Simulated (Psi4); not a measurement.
# DSD-PBEP86/def2-TZVPPD (density fitting for correlation) run of BH (SMILES [BH])

Aim: the vertical singlet–triplet gap of BH at DSD-PBEP86/def2-TZVPPD (density fitting for correlation), from 2 runs. Input form: a QCSchema input.

The results are computed with Psi4 1.11.

## (1) The molecule

BH has 2 atoms, charge 0, and is taken as a singlet. As SMILES, `[BH]`. The bond length is the measured one.

Bond lengths: B1–H2 1.232 Å.

## (2) The energy at DSD-PBEP86/def2-TZVPPD (density fitting for correlation)

File bh.json:

```json
{
  "schema_name": "qcschema_input",
  "schema_version": 1,
  "molecule": {
    "schema_name": "qcschema_molecule",
    "schema_version": 2,
    "symbols": ["B", "H"],
    "geometry": [0.0, 0.0, 0.0, 0.0, 0.0, 2.32889848],
    "molecular_charge": 0,
    "molecular_multiplicity": 1,
    "fix_symmetry": "c1",
    "fix_com": true,
    "fix_orientation": true
  },
  "driver": "energy",
  "model": {
    "method": "dsd-pbep86",
    "basis": "def2-TZVPPD"
  },
  "keywords": {
    "puream": true,
    "e_convergence": 1e-09,
    "d_convergence": 1e-08,
    "scf_type": "pk",
    "dft_radial_points": 99,
    "dft_spherical_points": 590,
    "num_frozen_docc": 1
  }
}
```

Launch:

```bash
psi4 --qcschema bh.json -n 1 --memory 1600MB
```

stdout, cut to the lines that bear on the results:

```text
[...]
  Running in c1 symmetry.
[...]
  Nuclear repulsion =    2.146937723107621
[...]
  Multiplicity = 1
[...]
  Nalpha       = 3
  Nbeta        = 3
[...]
    Number of basis functions: 54
[...]
   @RKS iter   1:   -25.18790110868665   -5.78360e-01   9.83257e-04 ADIIS/DIIS
[...]
   @RKS iter   8:   -25.19008808715460   -1.19016e-12   1.55095e-09 DIIS
[...]
    Orbital Energies [Eh]
    ---------------------
    Doubly Occupied:
       1A     -7.388152     2A     -0.596697     3A     -0.312933
    Virtual:
       4A     -0.004664     5A     -0.004664     6A      0.042085
       7A      0.123943     8A      0.157205     9A      0.161500
      10A      0.161500    11A      0.166117    12A      0.166117
      13A      0.218508    14A      0.218508    15A      0.250013
      16A      0.302958    17A      0.341990    18A      0.341990
      19A      0.417834    20A      0.553450    21A      0.609562
      22A      0.609562    23A      0.630066    24A      0.630066
      25A      0.852884    26A      1.005298    27A      1.042953
[...]
  @RKS Final Energy:   -25.19008808715460
   => Energetics <=
    Nuclear Repulsion Energy =              2.1469377231076212
    One-Electron Energy =                 -37.2056510694191189
    Two-Electron Energy =                  11.0847976128482273
    DFT Exchange-Correlation Energy =      -1.2161723536913263
    Empirical Dispersion Energy =           0.0000000000000000
    VV10 Nonlocal Energy =                  0.0000000000000000
    Total Energy =                        -25.1900880871545994
[...]
 Multipole Moments:
 ------------------------------------------------------------------------------------
     Multipole            Electronic (a.u.)      Nuclear  (a.u.)        Total (a.u.)
 ------------------------------------------------------------------------------------
 L = 1.  Multiply by 2.5417464519 to convert [e a0] to [Debye]
 Dipole X            :          0.0000000            0.0000000            0.0000000
 Dipole Y            :          0.0000000            0.0000000            0.0000000
 Dipole Z            :         -1.6619512            2.3288985            0.6669473
 Magnitude           :                                                    0.6669473
[...]
```

The result, in JSON:

```text
{
 "driver": "energy",
 "model": {
  "method": "dsd-pbep86",
  "basis": "def2-TZVPPD"
 },
 "success": true,
 "return_result": -25.23189146278342,
 "properties": {
  "calcinfo_nbasis": 54,
  "calcinfo_nmo": 54,
  "calcinfo_nalpha": 3,
  "calcinfo_nbeta": 3,
  "calcinfo_natom": 2,
  "nuclear_repulsion_energy": 2.146937723107621,
  "return_energy": -25.23189146278342,
  "scf_one_electron_energy": -37.20565106941912,
  "scf_two_electron_energy": 11.084797612848227,
  "scf_xc_energy": -1.2161723536913263,
  "scf_dipole_moment": [3.210509178518295e-09, 2.4635491087578165e-10, 0.6669472662825615],
  "scf_total_energy": -25.1900880871546,
  "scf_iterations": 8
 }
}
```

It took 3.9 s on 1 thread of AMD EPYC 7B13 (Zen 3), shared host; peak memory 0.4 GiB.

## (3) The triplet, same level

Edit bh.json of step 2 so:

```diff
@@ -9,6 +9,4 @@
     "molecular_charge": 0,
-    "molecular_multiplicity": 1,
-    "fix_symmetry": "c1",
-    "fix_com": true,
-    "fix_orientation": true
+    "molecular_multiplicity": 3,
+    "fix_symmetry": "c1"
   },
@@ -20,2 +18,3 @@
   "keywords": {
+    "reference": "uks",
     "puream": true,
@@ -26,3 +25,4 @@
     "dft_spherical_points": 590,
-    "num_frozen_docc": 1
+    "num_frozen_docc": 1,
+    "maxiter": 100
   }
```

Launch:

```bash
psi4 --qcschema bh.json -n 1 --memory 1600MB
```

stdout, cut to the lines that bear on the results:

```text
[...]
  Running in c1 symmetry.
[...]
  Nuclear repulsion =    2.146937723107621
[...]
  Multiplicity = 3
[...]
  Nalpha       = 4
  Nbeta        = 2
[...]
    Number of basis functions: 54
[...]
   @UKS iter   1:   -25.15681366133864   -5.47272e-01   1.62015e-03 ADIIS/DIIS
[...]
   @UKS iter  10:   -25.16533271725852   -4.27391e-12   4.76210e-09 DIIS
[...]
   @S^2 Observed:                2.002309169E+00
[...]
    Orbital Energies [Eh]
    ---------------------
    Alpha Occupied:
       1A     -7.380496     2A     -0.618243     3A     -0.400751
       4A     -0.280350
    Alpha Virtual:
       5A     -0.015957     6A      0.039480     7A      0.123276
       8A      0.140149     9A      0.152829    10A      0.154230
      11A      0.162450    12A      0.163662    13A      0.183942
      14A      0.212602    15A      0.238404    16A      0.290640
      17A      0.340175    18A      0.342353    19A      0.413921
      20A      0.531066    21A      0.590855    22A      0.593533
      23A      0.599569    24A      0.607718    25A      0.841924
[...]
  @UKS Final Energy:   -25.16533271725852
   => Energetics <=
    Nuclear Repulsion Energy =              2.1469377231076212
    One-Electron Energy =                 -37.1951225110531070
    Two-Electron Energy =                  11.1038696052592272
    DFT Exchange-Correlation Energy =      -1.2210175345722538
    Empirical Dispersion Energy =           0.0000000000000000
    VV10 Nonlocal Energy =                  0.0000000000000000
    Total Energy =                        -25.1653327172585151
[...]
 Multipole Moments:
 ------------------------------------------------------------------------------------
     Multipole            Electronic (a.u.)      Nuclear  (a.u.)        Total (a.u.)
 ------------------------------------------------------------------------------------
 L = 1.  Multiply by 2.5417464519 to convert [e a0] to [Debye]
 Dipole X            :          0.0000000            0.0000000            0.0000000
 Dipole Y            :         -0.0000000            0.0000000           -0.0000000
 Dipole Z            :         -1.0950950            1.1570103            0.0619153
 Magnitude           :                                                    0.0619153
[...]
```

The result, in JSON:

```text
{
 "driver": "energy",
 "model": {
  "method": "dsd-pbep86",
  "basis": "def2-TZVPPD"
 },
 "success": true,
 "return_result": -25.192965302315617,
 "properties": {
  "calcinfo_nbasis": 54,
  "calcinfo_nmo": 54,
  "calcinfo_nalpha": 4,
  "calcinfo_nbeta": 2,
  "calcinfo_natom": 2,
  "nuclear_repulsion_energy": 2.146937723107621,
  "return_energy": -25.192965302315617,
  "scf_one_electron_energy": -37.19512251105311,
  "scf_two_electron_energy": 11.103869605259227,
  "scf_xc_energy": -1.2210175345722538,
  "scf_dipole_moment": [8.745631678367437e-10, -9.276947661368336e-10, 0.061915314665871524],
  "scf_total_energy": -25.16533271725852,
  "scf_iterations": 10
 }
}
```

It took 5.7 s on 1 thread of AMD EPYC 7B13 (Zen 3), shared host; peak memory 0.4 GiB.

## (4) Outcome

Level: DSD-PBEP86/def2-TZVPPD (density fitting for correlation), 1 core orbital frozen.

| quantity | value |
| --- | --- |
| singlet: total energy | -25.23189 Eh |
| singlet: HOMO energy (SCF part's orbitals) | -8.52 eV |
| singlet: LUMO energy (SCF part's orbitals) | -0.13 eV |
| singlet: HOMO–LUMO gap (SCF part's orbitals) | 8.39 eV |
| triplet: total energy | -25.19297 Eh |
| triplet: HOMO energy (SCF part's orbitals) (highest over α and β) | -7.63 eV |
| triplet: LUMO energy (SCF part's orbitals) (lowest over α and β) | -0.59 eV |
| triplet: ⟨S²⟩ | 2.002 |
| vertical energy of the triplet above the singlet | 1.059 eV |

What this shows: At this shape the triplet lies 1.06 eV (102 kJ/mol) above the singlet.
